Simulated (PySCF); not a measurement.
**Nuclear quadrupole coupling in 2-methylaziridine**

2-methylaziridine, C₃H₇N.
Atom-mapped SMILES: `[CH3:1][C@@H:2]1[CH2:3][NH:4]1` (hydrogens: H5, H6, H7 on C1; H8 on C2; H9, H10 on C3; H11 on N4)

Structure used (PBE0-D3(BJ)/def2-SVP), in Å, numbered top down from 1:
```xyz
11
C3H7N angstrom
C      1.2806    0.1938   -0.1831
C     -0.0731   -0.4226   -0.3999
C     -1.3021    0.2944    0.0034
N     -0.8630   -0.8908    0.7275
H      1.2698    0.8772    0.6817
H      1.6018    0.7720   -1.0637
H      2.0430   -0.5790    0.0054
H     -0.1353   -1.0842   -1.2740
H     -2.2280    0.1826   -0.5712
H     -1.1786    1.2796    0.4699
H     -0.4150   -0.6229    1.6039
```

Field gradients from the PBE0/pcSseg-1 density (PySCF, non-relativistic), principal values in atomic units, ordered |Vxx| ≤ |Vyy| ≤ |Vzz|:

```json
{"atom": "N4", "Vxx": "0.1726", "Vyy": "0.7177", "Vzz": "-0.8903"}
```

Question: Find the asymmetry η = (Vxx − Vyy)/Vzz and the couplings χ = eQV/h (234.96 MHz × Q in barn × V in au), with Q(14N) = 0.02044 b.

Answer: 
```csv
atom,environment,nucleus,η,χzz (MHz),χxx (MHz),χyy (MHz)
N4,secondary amine nitrogen,14N,0.61,-4.276,0.829,3.447
```

The tensor is traceless: Vxx + Vyy + Vzz = 0.

Question: What is Vzz at N4 in SI units (1 au = 9.71736 × 10²¹ V/m²)?

Answer: -0.8903 au = -8.652 × 10²¹ V/m².

Question: And the gradient at the other heavy atoms, for which no coupling is worked out here?

Answer: 
| atom | environment | Vzz (au) | η |
| --- | --- | --- | --- |
| C1 | methyl carbon | 0.051 | 0.12 |
| C2 | sp3 carbon bound to nitrogen | 0.224 | 0.06 |
| C3 | sp3 carbon bound to nitrogen | 0.237 | 0.04 |

Were the hydrogens deuterons (Q(2H) = 0.00286 b), χzz would run from 194 kHz (H5 and H7) to 257 kHz (H11).

Isolated species at its PBE0-D3(BJ)/def2-SVP geometry, gas phase. With a basis this small, the couplings can be 20 % off.

The PBE0/pcSseg-1 NMR shielding run behind this (11 atoms in its input) took 6.4 s (wall time) on one thread (processor not recorded).
